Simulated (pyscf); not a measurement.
Optimised with ωB97X-D3(BJ)/def2-SVP in PySCF.

Question: Estimate by transition-state theory the rate constant of H₂N–B(NH₂)–NH₂ + H₂ → H₂N–BH–NH₂ + NH₃ (singlet surface; B–N, H–H broken, B–H, H–N formed) at 900 K, with ωB97M-D3(BJ)/def2-TZVP energies (ideal gas, 1 atm, RRHO with modes under 100 cm⁻¹ raised to 100, one conformer, R ln 2 for chiral ones without a mode under 150 cm⁻¹; no tunnelling).

Answer: The electronic barrier is 53.5 kcal/mol and the thermal terms add +32.9, so ΔG‡ = 86.4 kcal/mol. With k_BT/h = 1.88e+13 s⁻¹ and RT = 1.788 kcal/mol, and a volume of 1.23e-19 cm³ per molecule at 1 atm, k = 2.4e-27 cm³ molecule⁻¹ s⁻¹. Wigner's tunnelling factor for 1572i cm⁻¹ would be 1.26. A shift of 1 kcal/mol in the barrier changes k by a factor 1.7. On the product side the descent ends in an adduct with a B–N contact, 7.3 kcal/mol over the separated species and 36.9 kcal/mol under the saddle at ωB97X-D3(BJ)/def2-TZVP. What is counted as broken (B–N) persists as a longer contact in the product adduct; parting that adduct is a step of its own. At the saddle there is also a short B–H contact that neither side keeps. One saddle was located; it need not be the lowest between these sides.
